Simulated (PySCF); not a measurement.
# triplet F2: levels of theory compared

Wanted: a comparison of 6 runs (UHF/STO-3G, U-r2SCAN/cc-pVTZ, U-wB97M-V/cc-pVTZ, UB2PLYP/cc-pVTZ, UTPSS/cc-pVTZ, UCCSD(T)/cc-pVTZ) of triplet F2. The job is set up through a Python script.

The calculation is run with PySCF 2.14.0.

3 further runs of the same task are left out: 3 set aside as unsound or not needed. Runs told in other sessions of the task aren't counted.

## 1. The system as given

The species is F2 (2 atoms), meant as a triplet with charge 0. SMILES of the parent species: `FF`. Geometry: relaxed at PBE0-D4/def2-TZVP. That shape belongs to the parent species and isn't relaxed for this state.

Bond lengths: F1–F2 1.376 Å.

## 2. The energy at UHF/STO-3G (run 1)

Input file job.py:

```python
from pyscf import gto, scf

molecule = gto.Mole()
molecule.atom = '''
F       -0.583900       0.212400      -0.295000
F        0.583900      -0.212400       0.295000
'''
molecule.spin = 2
molecule.verbose = 4
molecule.max_memory = 1860
molecule.basis = 'sto-3g'
molecule.charge = 0
molecule.build()

hf = scf.UHF(molecule)
hf.conv_tol = 1e-10
hf.kernel()
if not hf.converged:
    hf = hf.newton().run(hf.mo_coeff, hf.mo_occ)

e_tot = hf.e_tot
print('Final energy', e_tot)
```

Command:

```
$ OMP_NUM_THREADS=1 python job.py
```

What it wrote:

```text
PySCF version 2.14.0

[INPUT] num. atoms = 2
[INPUT] num. electrons = 18
[INPUT] charge = 0
[INPUT] spin (= nelec alpha-beta = 2S) = 2
[INPUT] symmetry False subgroup None
[INPUT] Mole.unit = angstrom
[INPUT] Symbol           X                Y                Z      unit          X                Y                Z       unit  Magmom
[INPUT]  1 F     -0.583900000000   0.212400000000  -0.295000000000 AA   -1.103411084134   0.401377828858  -0.557469206747 Bohr   0.0
[INPUT]  2 F      0.583900000000  -0.212400000000   0.295000000000 AA    1.103411084134  -0.401377828858   0.557469206747 Bohr   0.0

nuclear repulsion = 31.1594507629376
number of shells = 6
number of NR pGTOs = 30
number of NR cGTOs = 10
basis = sto-3g
ecp = {}

******** <class 'pyscf.scf.uhf.UHF'> ********
method = UHF
initial guess = minao
damping factor = 0
level_shift factor = 0
DIIS = <class 'pyscf.scf.diis.CDIIS'>
diis_start_cycle = 1
diis_space = 8
diis_damp = 0
SCF conv_tol = 1e-10
SCF conv_tol_grad = None
SCF max_cycles = 50
direct_scf = True
direct_scf_tol = 1e-13
number electrons alpha = 10  beta = 8
Set gradient conv threshold to 1e-05
init E= -195.648876458404
cycle= 1 E= -195.800726449767  delta_E= -0.152  |g|= 0.0127  |ddm|=  1.5
cycle= 2 E= -195.800816319059  delta_E= -8.99e-05  |g|= 0.00348  |ddm|= 0.0118
cycle= 3 E= -195.800826393293  delta_E= -1.01e-05  |g|= 0.000526  |ddm|= 0.00483
cycle= 4 E= -195.800826622644  delta_E= -2.29e-07  |g|= 5.94e-10  |ddm|= 0.000849
cycle= 5 E= -195.800826622644  delta_E= 2.84e-14  |g|= 3.1e-14  |ddm|= 4.24e-11
Extra cycle  E= -195.800826622644  delta_E= -2.84e-14  |g|= 9.05e-15  |ddm|= 8.33e-15
converged SCF energy = -195.800826622644  <S^2> = 2  2S+1 = 3
Final energy -195.80082662264425
```

Run time: 0.5 s. Hardware: 1 thread of Arm Neoverse V2, shared host; peak memory 0.099 GiB.

## 3. The energy at U-r2SCAN/cc-pVTZ (run 2)

Input file job.py:

```python
from pyscf import gto, dft

molecule = gto.Mole()
molecule.atom = 'F -0.583900 0.212400 -0.295000; F 0.583900 -0.212400 0.295000'
molecule.spin = 2
molecule.max_memory = 1860
molecule.verbose = 3
molecule.basis = 'cc-pvtz'
molecule.build()

ks = dft.UKS(molecule)
ks.xc = 'r2scan'
ks.conv_tol = 1e-10
ks.grids.level = 5
ks.kernel()
if not ks.converged:
    ks = ks.newton().run(ks.mo_coeff, ks.mo_occ)

energy = ks.e_tot
print('Final energy', energy)
```

Command:

```
$ OMP_NUM_THREADS=1 python job.py
```

What it wrote:

```text
WARN: HOMO -0.17393476777807 >= LUMO -0.379655482901911

WARN: HOMO -0.198693958115451 >= LUMO -0.274736960632064

WARN: HOMO -0.227375344257378 >= LUMO -0.293818081202614

WARN: HOMO -0.217411022523043 >= LUMO -0.281389977080872

WARN: HOMO -0.219579343317717 >= LUMO -0.282221039315544

WARN: HOMO -0.2194813245394 >= LUMO -0.281973230418505

WARN: HOMO -0.219485048926744 >= LUMO -0.281965664536578

WARN: HOMO -0.219484980223028 >= LUMO -0.281965969102513

WARN: HOMO -0.219484877950373 >= LUMO -0.281965897545824

converged SCF energy = -199.382110461638  <S^2> = 2.0072186  2S+1 = 3.0048085
Final energy -199.38211046163815
```

Run time: 9 s. Hardware: 1 thread of Arm Neoverse V2, shared host; peak memory 0.33 GiB.

Runs 3 to 5 aren't shown in full; the table further down has their settings and results.

## 4. A single-point energy at UCCSD(T)/cc-pVTZ (run 6)

Input file calc.py:

```python
from pyscf import gto, cc

mol = gto.Mole()
mol.atom = '''
F     -1.103411     0.401378    -0.557469
F      1.103411    -0.401378     0.557469
'''
mol.basis = 'cc-pvtz'
mol.verbose = 3
mol.unit = 'bohr'
mol.max_memory = 1860
mol.spin = 2
mol.build()

mf = mol.UHF()
mf.conv_tol = 1e-10
mf.kernel()
if not mf.converged:
    mf = mf.newton().run(mf.mo_coeff, mf.mo_occ)

mycc = cc.CCSD(mf, frozen=2)
mycc.kernel()
e_t = mycc.ccsd_t()
energy = mycc.e_tot + e_t
print('E = %.10f Eh' % energy)
```

Command:

```
$ OMP_NUM_THREADS=1 python calc.py
```

What it wrote:

```text
WARN: HOMO -0.192261508283224 >= LUMO -0.510268222349069

converged SCF energy = -198.635943435509  <S^2> = 2.0371697  2S+1 = 3.0246783
E(UCCSD) = -199.134386046926  E_corr = -0.4984426114169617
UCCSD(T) correction = -0.0162875610834858
E = -199.1506736080 Eh
```

It took 14 s on 1 thread of Arm Neoverse V2, shared host; peak memory 0.62 GiB.

## 5. All runs side by side

```tsv
run	level	integration grid	nlc grid	energy (Eh)	dipole moment (D) of the reference	HOMO energy (eV)	LUMO energy (eV)	wall time
1	UHF/STO-3G	–	–	-195.800827	0.00	-7.90	5.53	0.5 s
2	U-r2SCAN/cc-pVTZ	5	–	-199.382110	0.00	-5.97	–	9 s
3	U-wB97M-V/cc-pVTZ	5	1	-199.400911	0.00	-10.16	-3.83	13 s
4	UB2PLYP/cc-pVTZ	5	–	-199.347512	0.00	-10.58	-4.28	4.8 s
5	UTPSS/cc-pVTZ	5	–	-199.479090	0.00	-5.39	–	9.3 s
6	UCCSD(T)/cc-pVTZ	–	–	-199.150674	0.00	-14.87	-0.47	14 s
```

## 6. What came out

```
                                                         quantity          value
                                              run 6: total energy  -199.15067 Eh
                      run 6: dipole moment (Hartree–Fock density)         0.00 D
run 6: HOMO energy (Hartree–Fock orbitals) (highest over α and β)      -14.87 eV
 run 6: LUMO energy (Hartree–Fock orbitals) (lowest over α and β)       -0.47 eV
               run 6: correlation energy (2 core orbitals frozen)     -514.7 mEh
                                            run 6: (T) correction     -16.29 mEh
                         run 6: ⟨S²⟩ of the reference determinant          2.037
                                             run 6: T1 diagnostic          0.014
```

Totals of different functionals can't be ranked against each other. In run 1 the basis is minimal, so the values are rough. All runs together took 51 s, the longest 14 s.
